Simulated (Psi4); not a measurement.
**CH3O (SMILES C[O]) at 4 levels**

We compute a comparison of 4 runs (UHF/def2-SV(P), UB1B95/pcseg-1, UCAM-B3LYP/6-31G**) of CH3O. 

Program for the calculation: Psi4 1.11.

3 further runs of the same task are left out: 1 that didn't finish, 2 set aside as unsound or not needed.

### 1 The molecule

CH3O has 5 atoms, charge 0, and is taken as a doublet. As SMILES, `C[O]`. The shape is that of a PBE0-D4/def2-TZVP optimisation.

Bond lengths: C1–O2 1.355 Å, C1–H3 1.108 Å, C1–H4 1.100 Å, C1–H5 1.100 Å. Angles: O2–C1–H3 105.3°, O2–C1–H4 113.5°, O2–C1–H5 113.5°, H3–C1–H4 106.2°, H3–C1–H5 106.2°, H4–C1–H5 111.5°.

### 2 A single-point energy at UHF/def2-SV(P) (sfX2C, density fitting) (run 1)

File calc.inp:

```
memory 1600 MB

molecule {
  0 2
  C     -0.000300     0.051900     0.013800
  O      0.981100    -0.843300    -0.254000
  H     -0.948700    -0.508200    -0.108100
  H     -0.041600     0.884500    -0.703800
  H      0.009500     0.415200     1.052100
  symmetry c1
  no_reorient
  no_com
}

set basis def2-SV(P)
set reference uhf
set scf_type disk_df
set relativistic x2c

energy('hf')
print_variables()
```

Run with:

```sh
$ psi4 -i calc.inp -o calc.out -n 1
```

calc.out:

```text
[...]
  Running in c1 symmetry.
[...]
  Nuclear repulsion =   34.543427878386588
[...]
  Multiplicity = 2
[...]
  Nalpha       = 9
  Nbeta        = 8
[...]
    Number of basis functions: 34
[...]
    WARNING: The X2C and Dirac Hamiltonians have substatially different eigenvalues!
             This is probably caused by the recontraction of the basis set.
[...]
   @DF-UHF iter   1:  -114.27072680807207   -6.56183e-01   9.75699e-03 DIIS/ADIIS
[...]
   @DF-UHF iter  12:  -114.38551193030766   -8.83182e-09   3.26697e-07 DIIS
[...]
   @S^2 Observed:                7.577960647E-01
[...]
    Orbital Energies [Eh]
    ---------------------
    Alpha Occupied:
       1A    -20.623677     2A    -11.284997     3A     -1.392665
       4A     -0.910350     5A     -0.706125     6A     -0.657686
       7A     -0.630672     8A     -0.514733     9A     -0.476982
    Alpha Virtual:
      10A      0.185398    11A      0.252283    12A      0.260944
      13A      0.314036    14A      0.603929    15A      0.655368
      16A      0.749949    17A      0.864578    18A      0.911745
      19A      0.928065    20A      0.928410    21A      1.178029
      22A      1.199141    23A      1.278255    24A      1.635305
      25A      1.878427    26A      1.890446    27A      2.345915
[...]
  @DF-UHF Final Energy:  -114.38551193030766
   => Energetics <=
    Nuclear Repulsion Energy =             34.5434278783865878
    One-Electron Energy =                -224.3783501429140301
    Two-Electron Energy =                  75.4494103342197917
    Total Energy =                       -114.3855119303076577
  UHF NO Occupations:
  HONO-2 :    7  A 1.9985668
  HONO-1 :    8  A 1.9982788
[...]
 Multipole Moments:
 ------------------------------------------------------------------------------------
     Multipole            Electronic (a.u.)      Nuclear  (a.u.)        Total (a.u.)
 ------------------------------------------------------------------------------------
 L = 1.  Multiply by 2.5417464519 to convert [e a0] to [Debye]
 Dipole X            :        -13.5733058           12.9752375           -0.5980683
 Dipole Y            :         11.1289524          -10.6646694            0.4642830
 Dipole Z            :          3.3711438           -3.2295419            0.1416019
 Magnitude           :                                                    0.7702568
[...]
```

Wall time 1.9 s (1 thread of Intel Xeon Platinum 8488C (Sapphire Rapids), shared host); peak memory 0.18 GiB.

### 3 Energy and one-electron properties at UB1B95/pcseg-1 (density fitting, C-PCM acetonitrile) (run 2)

File ch3o.sdf:

```

     RDKit          3D

  5  4  0  0  0  0  0  0  0  0999 V2000
   -0.0003    0.0519    0.0138 C   0  0  0  0  0  0  0  0  0  0  0  0
    0.9811   -0.8433   -0.2540 O   0  0  0  0  0  1  0  0  0  0  0  0
   -0.9487   -0.5082   -0.1081 H   0  0  0  0  0  0  0  0  0  0  0  0
   -0.0416    0.8845   -0.7038 H   0  0  0  0  0  0  0  0  0  0  0  0
    0.0095    0.4152    1.0521 H   0  0  0  0  0  0  0  0  0  0  0  0
  2  1  1  0
  3  1  1  0
  4  1  1  0
  5  1  1  0
M  RAD  1   2   2
M  END
$$$$
```

File calc.py:

```python
import psi4
from rdkit import Chem

psi4.set_memory(1600000000)
psi4.set_num_threads(1)
psi4.core.set_output_file('ch3o.out', False)

rd = Chem.SDMolSupplier('ch3o.sdf', removeHs=False, sanitize=False)[0]
xyz = rd.GetConformer().GetPositions()
atoms = '\n'.join(f'{a.GetSymbol()} {x:.4f} {y:.4f} {z:.4f}' for a, (x, y, z) in zip(rd.GetAtoms(), xyz))
molecule = psi4.geometry('0 2\n' + atoms + '\nsymmetry c1')

psi4.set_options(dict(reference='uks', scf_type='df', pcm=True))
psi4.pcm_helper("""
  Units = Angstrom
  Medium {
    SolverType = CPCM
    Solvent = Acetonitrile
  }
  Cavity {
    Type = GePol
    RadiiSet = UFF
    Scaling = False
    Area = 0.4
    Mode = Implicit
  }
""")

e_tot, wfn = psi4.energy('b1b95/pcseg-1', return_wfn=True)
psi4.oeprop(wfn, 'NO_OCCUPATIONS', 'MULTIPOLE(3)')
print(f'total energy {e_tot:.8f} hartree = {e_tot * 27.211386:.5f} eV')
for k, v in sorted(psi4.core.scalar_variables().items()):
    print(f'{k:45s} {v:18.10f}')
```

Run with:

```sh
$ python calc.py
```

ch3o.out:

```text
[...]
  Running in c1 symmetry.
[...]
  Nuclear repulsion =   34.543427878386588
[...]
  Multiplicity = 2
[...]
  Nalpha       = 9
  Nbeta        = 8
[...]
    Number of basis functions: 43
[...]
   @DF-UKS iter   1:  -114.87468422107922   -4.20955e-01   1.05443e-02 DIIS/ADIIS
[...]
   @DF-UKS iter   8:  -114.98255935766609   -2.41079e-08   6.57301e-07 DIIS
[...]
   @S^2 Observed:                7.530444504E-01
[...]
    Orbital Energies [Eh]
    ---------------------
    Alpha Occupied:
       1A    -19.304633     2A    -10.320250     3A     -1.068047
       4A     -0.691089     5A     -0.500824     6A     -0.477434
       7A     -0.460019     8A     -0.342335     9A     -0.305591
    Alpha Virtual:
      10A      0.083409    11A      0.134534    12A      0.143788
      13A      0.166267    14A      0.414391    15A      0.457896
      16A      0.510531    17A      0.610273    18A      0.623787
      19A      0.642005    20A      0.791930    21A      0.843800
      22A      0.898280    23A      0.927077    24A      1.344386
      25A      1.353490    26A      1.656376    27A      1.834553
[...]
  @DF-UKS Final Energy:  -114.98255935766609
   => Energetics <=
    Nuclear Repulsion Energy =             34.5434278783865878
    One-Electron Energy =                -224.7290880732311962
    Two-Electron Energy =                  86.2012535025034481
    DFT Exchange-Correlation Energy =     -10.9913851188779059
    Empirical Dispersion Energy =           0.0000000000000000
    VV10 Nonlocal Energy =                  0.0000000000000000
    PCM Polarization Energy =              -0.0067675464470254
    Total Energy =                       -114.9825593576660907
[...]
 Multipole Moments:
 ------------------------------------------------------------------------------------
     Multipole            Electronic (a.u.)      Nuclear  (a.u.)        Total (a.u.)
 ------------------------------------------------------------------------------------
 L = 1.  Multiply by 2.5417464519 to convert [e a0] to [Debye]
 Dipole X            :          1.4000567           -2.2499170           -0.8498603
 Dipole Y            :         -1.2287167            1.8340204            0.6053037
 Dipole Z            :         -0.3691885            0.5559239            0.1867354
 Magnitude           :                                                    1.0599648
 L = 2.  Multiply by 1.3450342976 to convert [e a0^2] to [Debye ang]
 Quadrupole XX       :        -29.9283774           21.1138409           -8.8145365
 Quadrupole XY       :         14.6591918          -14.1353549            0.5238369
[...]
```

The script printed:

```text
total energy -114.98255936 hartree = -3128.83481 eV
CURRENT ENERGY                                   -114.9825593577
CURRENT REFERENCE ENERGY                         -114.9825593577
DD SOLVATION ENERGY                                 0.0000000000
DFT FUNCTIONAL TOTAL ENERGY                      -114.9757918112
DFT TOTAL ENERGY                                 -114.9757918112
DFT VV10 ENERGY                                     0.0000000000
DFT XC ENERGY                                     -10.9913851189
GRID ELECTRONS ALPHA                                9.0000000642
GRID ELECTRONS BETA                                 8.0000011932
GRID ELECTRONS TOTAL                               17.0000012574
NUCLEAR REPULSION ENERGY                           34.5434278784
ONE-ELECTRON ENERGY                              -224.7290880732
PCM POLARIZATION ENERGY                            -0.0067675464
PE ENERGY                                           0.0000000000
SCF ITERATION ENERGY                             -114.9825593577
SCF ITERATIONS                                      8.0000000000
SCF TOTAL ENERGY                                 -114.9825593577
TWO-ELECTRON ENERGY                                86.2012535025
XC GRID RADIAL POINTS                              75.0000000000
XC GRID SPHERICAL POINTS                          302.0000000000
XC GRID TOTAL POINTS                           109103.0000000000
```

Wall time 5.4 s (1 thread of Intel Xeon Platinum 8488C (Sapphire Rapids), shared host); peak memory 0.56 GiB.

### 4 Energy and gradient at UCAM-B3LYP/6-31G(d,p) (spherical functions) (run 3)

File calc.py:

```python
import psi4

psi4.set_memory('1600 MB')
psi4.set_num_threads(1)
psi4.core.set_output_file('output.dat', False)

m = psi4.geometry("""
0 2
C     -0.00056692     0.09807679     0.02607822
O      1.85401030    -1.59360604    -0.47999044
H     -1.79278317    -0.96035882    -0.20427939
H     -0.07861261     1.67146276    -1.32998925
H      0.01795240     0.78461429     1.98818086
units au
symmetry c1
""")

options = {'basis': '6-31G**', 'reference': 'uks', 'puream': True, 'e_convergence': 1e-09, 'd_convergence': 1e-08, 'scf_type': 'pk', 'dft_radial_points': 99, 'dft_spherical_points': 590, 'maxiter': 200}
psi4.set_options(options)

energy_value = psi4.gradient('cam-b3lyp')
print('gradient / Eh bohr^-1')
print(energy_value.np.round(6))
for k, v in sorted(psi4.core.scalar_variables().items()):
    print(f'{k:45s} {v:18.10f}')
```

Run with:

```sh
$ python calc.py
```

output.dat:

```text
[...]
  Running in c1 symmetry.
[...]
  Nuclear repulsion =   34.543427859239785
[...]
  Multiplicity = 2
[...]
  Nalpha       = 9
  Nbeta        = 8
[...]
    Number of basis functions: 43
[...]
   @UKS iter   1:  -114.91175594105874   -4.87686e-01   9.05819e-03 DIIS/ADIIS
[...]
   @UKS iter  17:  -114.99908586809093   -9.18163e-11   3.83738e-09 DIIS
[...]
   @S^2 Observed:                7.532163495E-01
[...]
    Orbital Energies [Eh]
    ---------------------
    Alpha Occupied:
       1A    -19.258500     2A    -10.308771     3A     -1.107940
       4A     -0.749263     5A     -0.554071     6A     -0.531766
       7A     -0.500399     8A     -0.391166     9A     -0.346744
    Alpha Virtual:
      10A      0.154436    11A      0.201086    12A      0.222327
      13A      0.233505    14A      0.590353    15A      0.607398
      16A      0.622572    17A      0.864051    18A      0.885417
      19A      0.912561    20A      0.954307    21A      0.973629
      22A      1.032958    23A      1.073895    24A      1.410069
      25A      1.422531    26A      1.648465    27A      1.807705
[...]
  @UKS Final Energy:  -114.99908586809093
   => Energetics <=
    Nuclear Repulsion Energy =             34.5434278592397845
    One-Electron Energy =                -224.6899466980392504
    Two-Electron Energy =                  86.1020989030945572
    DFT Exchange-Correlation Energy =     -10.9546659323860229
    Empirical Dispersion Energy =           0.0000000000000000
    VV10 Nonlocal Energy =                  0.0000000000000000
    Total Energy =                       -114.9990858680909298
[...]
 Multipole Moments:
 ------------------------------------------------------------------------------------
     Multipole            Electronic (a.u.)      Nuclear  (a.u.)        Total (a.u.)
 ------------------------------------------------------------------------------------
 L = 1.  Multiply by 2.5417464519 to convert [e a0] to [Debye]
 Dipole X            :          1.6195400           -2.2499170           -0.6303770
 Dipole Y            :         -1.3887208            1.8340204            0.4452996
 Dipole Z            :         -0.4184848            0.5559239            0.1374392
 Magnitude           :                                                    0.7839365
[...]
  -Total Gradient:
     Atom            X                  Y                   Z
    ------   -----------------  -----------------  -----------------
       1        0.004554208952    -0.002516423274    -0.000872607506
       2       -0.005161348230     0.004903529797     0.001458439665
       3        0.000133833227     0.000020886289     0.000011024594
       4        0.000245738557    -0.001247473716    -0.000205922414
       5        0.000227271193    -0.001160257448    -0.000390857271
[...]
```

Standard output:

```text
gradient / Eh bohr^-1
[[ 4.554e-03 -2.516e-03 -8.730e-04]
 [-5.161e-03  4.904e-03  1.458e-03]
 [ 1.340e-04  2.100e-05  1.100e-05]
 [ 2.460e-04 -1.247e-03 -2.060e-04]
 [ 2.270e-04 -1.160e-03 -3.910e-04]]
CURRENT ENERGY                                   -114.9990858681
CURRENT REFERENCE ENERGY                         -114.9990858681
DD SOLVATION ENERGY                                 0.0000000000
DFT FUNCTIONAL TOTAL ENERGY                      -114.9990858681
DFT TOTAL ENERGY                                 -114.9990858681
DFT VV10 ENERGY                                     0.0000000000
DFT XC ENERGY                                     -10.9546659324
GRID ELECTRONS ALPHA                                9.0000000029
GRID ELECTRONS BETA                                 7.9999999836
GRID ELECTRONS TOTAL                               16.9999999865
NUCLEAR REPULSION ENERGY                           34.5434278592
ONE-ELECTRON ENERGY                              -224.6899466980
PCM POLARIZATION ENERGY                             0.0000000000
PE ENERGY                                           0.0000000000
SCF ITERATION ENERGY                             -114.9990858681
SCF ITERATIONS                                     17.0000000000
SCF TOTAL ENERGY                                 -114.9990858681
TWO-ELECTRON ENERGY                                86.1020989031
XC GRID RADIAL POINTS                              99.0000000000
XC GRID SPHERICAL POINTS                          590.0000000000
XC GRID TOTAL POINTS                           278257.0000000000
```

It took 16 s on 1 thread of Intel Xeon Platinum 8488C (Sapphire Rapids), shared host; peak memory 0.56 GiB.

### 5 The charge distribution at UB1B95/pcseg-1 (density fitting, Cartesian functions, C-PCM acetonitrile) (run 4)

File ch3o.xyz:

```xyz
5
CH3O
C     -0.000300     0.051900     0.013800
O      0.981100    -0.843300    -0.254000
H     -0.948700    -0.508200    -0.108100
H     -0.041600     0.884500    -0.703800
H      0.009500     0.415200     1.052100
```

File run.py:

```python
import psi4

psi4.set_memory(1600000000)
psi4.set_num_threads(1)
psi4.set_output_file('psi4.out', False)

with open('ch3o.xyz') as f:
    atoms = ''.join(f.readlines()[2:])
molecule = psi4.geometry('0 2\n' + atoms + 'symmetry c1')

psi4.set_options({
    'reference': 'uks',
    'scf_type': 'df',
    'puream': False,
    'pcm': True,
})
psi4.pcm_helper("""
  Units = Angstrom
  Medium {
    SolverType = CPCM
    Solvent = Acetonitrile
  }
  Cavity {
    Type = GePol
    RadiiSet = UFF
    Scaling = False
    Area = 0.4
    Mode = Implicit
  }
""")

result, w = psi4.energy("b1b95/pcseg-1", molecule=molecule, return_wfn=True)
psi4.oeprop(w, "NO_OCCUPATIONS", "MULTIPOLE(3)", title="B1B95")
print(f'b1b95/pcseg-1 energy: {result:.10f} Eh')
for k, v in sorted(psi4.core.scalar_variables().items()):
    print(f'{k:45s} {v:18.10f}')
```

Run with:

```sh
$ python run.py
```

psi4.out:

```text
[...]
  Running in c1 symmetry.
[...]
  Nuclear repulsion =   34.543427878386588
[...]
  Multiplicity = 2
[...]
  Nalpha       = 9
  Nbeta        = 8
[...]
    Number of basis functions: 45
[...]
   @DF-UKS iter   1:  -114.87608428015260   -4.22634e-01   1.01956e-02 ADIIS/DIIS
[...]
   @DF-UKS iter   8:  -114.98353578520023   -2.47722e-08   6.50469e-07 DIIS
[...]
   @S^2 Observed:                7.530459599E-01
[...]
    Orbital Energies [Eh]
    ---------------------
    Alpha Occupied:
       1A    -19.312216     2A    -10.321860     3A     -1.067908
       4A     -0.691003     5A     -0.500658     6A     -0.477279
       7A     -0.459809     8A     -0.342228     9A     -0.305440
    Alpha Virtual:
      10A      0.083303    11A      0.134505    12A      0.143792
      13A      0.164624    14A      0.414467    15A      0.458023
      16A      0.509500    17A      0.609960    18A      0.623768
      19A      0.637671    20A      0.783264    21A      0.843492
      22A      0.898267    23A      0.908091    24A      1.344506
      25A      1.349939    26A      1.493707    27A      1.834665
[...]
  @DF-UKS Final Energy:  -114.98353578520023
   => Energetics <=
    Nuclear Repulsion Energy =             34.5434278783865878
    One-Electron Energy =                -224.7174199545367514
    Two-Electron Energy =                  86.1834031236164009
    DFT Exchange-Correlation Energy =     -10.9862096960143276
    Empirical Dispersion Energy =           0.0000000000000000
    VV10 Nonlocal Energy =                  0.0000000000000000
    PCM Polarization Energy =              -0.0067371366521355
    Total Energy =                       -114.9835357852002318
[...]
 Multipole Moments:
 ------------------------------------------------------------------------------------
     Multipole            Electronic (a.u.)      Nuclear  (a.u.)        Total (a.u.)
 ------------------------------------------------------------------------------------
 L = 1.  Multiply by 2.5417464519 to convert [e a0] to [Debye]
 Dipole X            :          1.4027585           -2.2499170           -0.8471585
 Dipole Y            :         -1.2309404            1.8340204            0.6030800
 Dipole Z            :         -0.3698622            0.5559239            0.1860618
 Magnitude           :                                                    1.0564099
 L = 2.  Multiply by 1.3450342976 to convert [e a0^2] to [Debye ang]
 Quadrupole XX       :        -29.9282637           21.1138409           -8.8144228
 Quadrupole XY       :         14.6643999          -14.1353549            0.5290450
[...]
```

The script printed:

```text
b1b95/pcseg-1 energy: -114.9835357852 Eh
CURRENT ENERGY                                   -114.9835357852
CURRENT REFERENCE ENERGY                         -114.9835357852
DD SOLVATION ENERGY                                 0.0000000000
DFT FUNCTIONAL TOTAL ENERGY                      -114.9767986485
DFT TOTAL ENERGY                                 -114.9767986485
DFT VV10 ENERGY                                     0.0000000000
DFT XC ENERGY                                     -10.9862096960
GRID ELECTRONS ALPHA                                9.0000000669
GRID ELECTRONS BETA                                 8.0000011957
GRID ELECTRONS TOTAL                               17.0000012626
NUCLEAR REPULSION ENERGY                           34.5434278784
ONE-ELECTRON ENERGY                              -224.7174199545
PCM POLARIZATION ENERGY                            -0.0067371367
PE ENERGY                                           0.0000000000
SCF ITERATION ENERGY                             -114.9835357852
SCF ITERATIONS                                      8.0000000000
SCF TOTAL ENERGY                                 -114.9835357852
TWO-ELECTRON ENERGY                                86.1834031236
XC GRID RADIAL POINTS                              75.0000000000
XC GRID SPHERICAL POINTS                          302.0000000000
XC GRID TOTAL POINTS                           109103.0000000000
```

Run time: 5.4 s. Hardware: 1 thread of Intel Xeon Platinum 8488C (Sapphire Rapids), shared host; peak memory 0.55 GiB.

### 6 All runs side by side

| run | level | task | integrals | energy (Eh) | dipole moment (D) | HOMO energy (eV) | LUMO energy (eV) | wall time |
| --- | --- | --- | --- | --- | --- | --- | --- | --- |
| 1 | UHF/def2-SV(P) (sfX2C, density fitting) | energy | disk_df | -114.385512 | 1.96 | -12.07 | 3.40 | 1.9 s |
| 2 | UB1B95/pcseg-1 (density fitting, C-PCM acetonitrile) | properties | df | -114.982559 | 2.69 | -7.72 | -3.48 | 5.4 s |
| 3 | UCAM-B3LYP/6-31G** (spherical functions) | gradient | pk | -114.999086 | 1.99 | -8.84 | -1.81 | 16 s |
| 4 | UB1B95/pcseg-1 (density fitting, Cartesian functions, C-PCM acetonitrile) | properties | df | -114.983536 | 2.69 | -7.71 | -3.47 | 5.4 s |

### 7 Summary of results

| quantity | value |
| --- | --- |
| run 4: total energy | -114.98354 Eh |
| run 4: dipole moment | 2.69 D |
| run 4: HOMO energy (highest over α and β) | -7.71 eV |
| run 4: LUMO energy (lowest over α and β) | -3.47 eV |
| run 4: solvent term in the energy | -17.7 kJ/mol |
| run 4: ⟨S²⟩ | 0.753 |

In words: The dipole moment (its size) runs from 1.96 D (UHF/def2-SV(P)) to 2.69 D (UB1B95/pcseg-1). The two ends differ in method and basis and solvent and Hamiltonian. Totals of different functionals can't be ranked against each other. All runs together took 29 s, the longest 16 s.
